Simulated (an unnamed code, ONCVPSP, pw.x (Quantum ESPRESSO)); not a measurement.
pw.x on fcc Ra: one setting changed

Potential: optimised norm-conserving Vanderbilt (ONCV), ONCVPSP 4.0.1.1 (patched build), PBE; core [Xe] 4f14 5d10, reference 6s2 6p6 7s1; waves: 6s+7s: rc 3.05 bohr, ncon 4, nbas 8, qcut 4.9 1/bohr, 2 projectors; 6p: rc 2.90 bohr, ncon 4, nbas 8, qcut 4.8 1/bohr, 2 projectors, debl 3.7 Ha; d scattering state at 0.23 Ha: rc 2.95 bohr, ncon 4, nbas 7, qcut 3.5 1/bohr, 2 projectors, debl 3.2 Ha; local part: polynomial inside 2.75 bohr (lpopt 5, dvloc0 0 Ha); core correction: Teter function, fcfact 2, rcfact 1.45. In the d channel the program set the typed energies aside and used 0.050, 3.250 Ha.

The reference run (k-mesh 9³, cutoffs 50/200 Ry, Fermi–Dirac 0.01 Ry, mixing_beta 0.4, conv_thr 1e-9, no spin) gives 0.42 GPa at 68.232 Å³/atom, where all-electron LAPW gives 0.38 GPa. This run, with its own iteration cap, changes degauss to 0.02.

```
&control
  calculation='scf', prefix='x', pseudo_dir='./', outdir='./tmp', tstress=.true., disk_io='none'
/
&system
  ibrav=0, nat=1, ntyp=1, ecutwfc=50, ecutrho=200, nbnd=12,
  occupations='smearing', smearing='fd', degauss=0.02
/
&electrons
  conv_thr=1e-09, mixing_beta=0.4, electron_maxstep=60
/
ATOMIC_SPECIES
Ra 1.0 Ra.UPF
CELL_PARAMETERS angstrom
  0.00000000 3.24329188 3.24329188
  3.24329188 0.00000000 3.24329188
  3.24329188 3.24329188 0.00000000
ATOMIC_POSITIONS crystal
Ra 0.0000 0.0000 0.0000
K_POINTS automatic
9 9 9 0 0 0
```

```bash
pw.x < Ra.scf.in > Ra.scf.out
```

Task: How does the run end?

Result: It converges in 8 iterations; the free energy moves by -126.8 meV/atom and the pressure by +0.12 GPa. In a metal, with Fermi–Dirac smearing, F lies below its zero-width value by a term in the square of the width.

```
Message from routine setup:
     using ibrav=0 with symmetry is DISCOURAGED, use correct ibrav instead
     lattice parameter (alat)  =       8.6676  a.u.
     unit-cell volume          =     460.4524 (a.u.)^3
     number of electrons       =        10.00
     number of Kohn-Sham states=           12
     kinetic-energy cutoff     =      50.0000  Ry
     charge density cutoff     =     200.0000  Ry
     scf convergence threshold =      1.0E-09
     Exchange-correlation= PBE
     number of k points=    35  Fermi-Dirac smearing, width (Ry)=  0.0200
     iteration #  1     ecut=    50.00 Ry     beta= 0.40
     total energy              =     -51.46973719 Ry
     estimated scf accuracy    <       0.35831504 Ry
     iteration #  2     ecut=    50.00 Ry     beta= 0.40
     total energy              =     -51.46969680 Ry
     estimated scf accuracy    <       0.04610842 Ry
     iteration #  3     ecut=    50.00 Ry     beta= 0.40
     total energy              =     -51.47835562 Ry
     estimated scf accuracy    <       0.00073586 Ry
     [... 2 iterations left out ...]
     iteration #  6     ecut=    50.00 Ry     beta= 0.40
     total energy              =     -51.47840785 Ry
     estimated scf accuracy    <       0.00000010 Ry
     iteration #  7     ecut=    50.00 Ry     beta= 0.40
     total energy              =     -51.47840788 Ry
     estimated scf accuracy    <          1.7E-09 Ry
     iteration #  8     ecut=    50.00 Ry     beta= 0.40
     the Fermi energy is     6.1001 ev
!    total energy              =     -51.47840788 Ry
     estimated scf accuracy    <          8.3E-11 Ry
     smearing contrib. (-TS)   =      -0.02550637 Ry
     The total energy is F=E-TS. E is the sum of the following terms:
     one-electron contribution =     -11.30255542 Ry
     hartree contribution      =       7.62420175 Ry
     xc contribution           =     -10.37112229 Ry
     ewald contribution        =     -37.40342555 Ry
     convergence has been achieved in   8 iterations
          total   stress  (Ry/bohr**3)                   (kbar)     P=        5.37
     Message from routine punch:
     Nothing written, as per user request (disk_io='none')
```

The run took about 15 s on one core of a shared host (Neoverse-V1, 32 threads, 247 GiB, load 24).

The version of Quantum ESPRESSO was 7.5.
